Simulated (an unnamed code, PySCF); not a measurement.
Gas-phase reaction (SMILES): C/C=C\C(C)C + 4 C (CH4) -> C=C (C2H4) [ethene] + 4 CC (C2H6) [ethane]; bond separation energy.

Each molecule is optimised on its own at B3LYP-D3(BJ)/def2-TZVP (unnamed code), one conformer each, not searched for the lowest. Correlated levels leave the core frozen unless marked. No spin-orbit coupling. No relativistic terms. CBS(X,Y): correlation extrapolated as X^-3; Hartree-Fock from the larger set. The bracket is a focal-point correction in the basis named. Thermal terms are rigid-rotor harmonic-oscillator values from B3LYP-D3(BJ) frequencies (unnamed code or PySCF) at 298.15 K and 1 atm. 1 Eh = 627.5095 kcal/mol.

```json
[
 {"species": "C/C=C\\C(C)C", "E, RI-MP2/CBS(cc-pVTZ,cc-pVQZ)+[CCSD(T)-MP2]/cc-pVTZ (unnamed code) (Eh)": "-235.52854", "E, B3LYP-D3(BJ)/def2-TZVPD (unnamed code + dftd3) (Eh)": "-235.96890", "H - E (Eh)": "0.17345"},
 {"species": "C (CH4)", "E, RI-MP2/CBS(cc-pVTZ,cc-pVQZ)+[CCSD(T)-MP2]/cc-pVTZ (unnamed code) (Eh)": "-40.46125", "E, B3LYP-D3(BJ)/def2-TZVPD (unnamed code + dftd3) (Eh)": "-40.53958", "H - E (Eh)": "0.04840"},
 {"species": "C=C (C2H4)", "E, RI-MP2/CBS(cc-pVTZ,cc-pVQZ)+[CCSD(T)-MP2]/cc-pVTZ (unnamed code) (Eh)": "-78.47961", "E, B3LYP-D3(BJ)/def2-TZVPD (unnamed code + dftd3) (Eh)": "-78.62799", "H - E (Eh)": "0.05494"},
 {"species": "CC (C2H6)", "E, RI-MP2/CBS(cc-pVTZ,cc-pVQZ)+[CCSD(T)-MP2]/cc-pVTZ (unnamed code) (Eh)": "-79.71807", "E, B3LYP-D3(BJ)/def2-TZVPD (unnamed code + dftd3) (Eh)": "-79.86964", "H - E (Eh)": "0.07887"}
]
```

Q: Work out ΔE and ΔH at 298.15 K at the first level, then ΔH at the second.

A: 
1. ΔE = [(-78.47961) + 4×(-79.71807)] - [(-235.52854) + 4×(-40.46125)] = 0.02165 Eh = 13.6 kcal/mol at RI-MP2/CBS(cc-pVTZ,cc-pVQZ)+[CCSD(T)-MP2]/cc-pVTZ.
2. The terms H - E add up to 0.00337 Eh, so ΔH = (0.02165 + (0.00337))×627.5095 = 15.7 kcal/mol.
3. At B3LYP-D3(BJ)/def2-TZVPD the same steps give ΔE = 13.0 and ΔH = 15.1 kcal/mol, a shift of -0.6 from the first level.
4. Tabulated enthalpies of formation (C/C=C\C(C)C -13.7 kcal/mol, CRC Handbook; C (CH4) -17.8 kcal/mol, ATcT 1.112; C=C (C2H4) 12.6 kcal/mol, ATcT 1.112; CC (C2H6) -20.0 kcal/mol, ATcT 1.112) give ΔH = 17.5, so the errors are -1.8 and -2.4 kcal/mol; the tables hold anharmonic motion, scalar relativity, and any other conformers, which both levels lack, and core correlation, which the frozen-core level lacks. G2/97 and CRC values are older and not checked against later work.
